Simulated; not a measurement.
Input file for the program: R-SVWN5/def2-TZVPPD on C2H2 (SMILES C#C) with ghost functions. Files ending in .json are basis or fitting sets from the Basis Set Exchange.

Input:
```yaml
crystal:
  periodic: [false, false, false]
  atoms:
    - {symbol: C, position_ang: [-0.14136296, 0.60135673, -0.49772889]}
    - {symbol: C, position_ang: [0.33868034, -0.29403580, 0.13533121]}
    - {symbol: H, position_ang: [-0.56670585, 1.39547260, -1.06143003]}
    - {symbol: H, position_ang: [0.76126688, -1.08504836, 0.70559523]}
basis:
  gaussian:
    orbitals: def2-TZVPPD.json
    ghost_atoms:
      - {symbol: C, position_ang: [0.10625453, -0.68796116, 3.56064384]}
      - {symbol: O, position_ang: [-0.44833351, 0.04287753, 4.21083598]}
hamiltonian:
  xc: {name: SVWN5}
scf: {lower_state_search: off}
```

The head of its log:

```
WARN dft: RAYON_NUM_THREADS=2 ignored (pool sized by the plan → 2); use --threads N
Functional definition: SVWN5
these checks for a lower state are left out or cut short: stability, starts, cluster_reference, orbital_swaps, neighbouring_geometries, increment
integrals: 0.06 GiB planned
804 factors; their error is unknown
mean field: 0.57 GiB planned
mean field evaluation 1: about -2078.4568 eV, gradient 5.2e1 eV
mean field evaluation 2: about -2071.4592 eV, gradient 7.1e1 eV
```

Problem. Predict the final total energy.

Solution. -76.6241 hartree.
